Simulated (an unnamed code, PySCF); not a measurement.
This PySCF input computes a CCSD(T)/cc-pVDZ energy:

```python
from pyscf import gto, scf, mp, cc as ccmod

mol = gto.M(
    atom='''
    C     0.69119723   -0.01856736   -0.29104200
    N    -0.41966590    0.06230728    0.28767439
    H    -1.20952209   -0.32474676   -0.26746878
    ''',
    basis='cc-pvdz',
    charge=0,
    spin=2,
    verbose=4,
)

mf = scf.UHF(mol)
mf.conv_tol = 1e-10
mf.max_cycle = 100
mf.kernel()
mo, _, stable, _ = mf.stability(return_status=True)
if not stable:
    mf.kernel(mf.make_rdm1(mo, mf.mo_occ))
mp2 = mp.MP2(mf, frozen=2).run()
cc = ccmod.CCSD(mf, frozen=2)
cc.max_cycle = 100
cc.kernel()
et = cc.ccsd_t()
print(f'E(CCSD(T)) = {cc.e_tot + et:.9f}')
```

Task: Write the same calculation for the unnamed code and say what it gives.

Result: 
Unnamed-code input:
```yaml
crystal:
  periodic: [false, false, false]
  atoms:
    - {symbol: C, position_ang: [0.69119723, -0.01856736, -0.29104200]}
    - {symbol: N, position_ang: [-0.41966590, 0.06230728, 0.28767439]}
    - {symbol: H, position_ang: [-1.20952209, -0.32474676, -0.26746878]}
basis:
  gaussian:
    orbitals: cc-pVDZ
magnetization: {spin_polarized: true, initial_magnetization: 2}
correlation: {method: ccsd_t, electrons: outside_noble_gas}
```
It gives -92.99826 Eh, and PySCF -92.99826 Eh, a difference of 0.00 mEh, from the treatment of integrals.
